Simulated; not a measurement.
Input:

Input:
```yaml
crystal:
  periodic: [false, false, false]
  atoms:
    - {symbol: C, position_ang: [-1.15560758, -0.01939183, -0.01978464]}
    - {symbol: C, position_ang: [0.24087785, -0.01165574, -0.00989118]}
    - {symbol: N, position_ang: [1.44282811, 0.00934582, 0.01142976]}
    - {symbol: H, position_ang: [-1.58379932, -0.76761383, -0.68871887]}
    - {symbol: H, position_ang: [-1.51517606, -0.12623595, 1.03235025]}
    - {symbol: H, position_ang: [-1.51244297, 1.01471445, -0.24558477]}
basis:
  gaussian:
    orbitals: def2-TZVPD
hamiltonian:
  xc: {name: BLYP}
total_charge: 1
magnetization: {spin_polarized: true, initial_magnetization: 1}
output: {forces: true}
```

Task: Which total energy does the run end on?

Result: -132.33228 Eh (BLYP/def2-TZVPD). The basis has 138 functions.
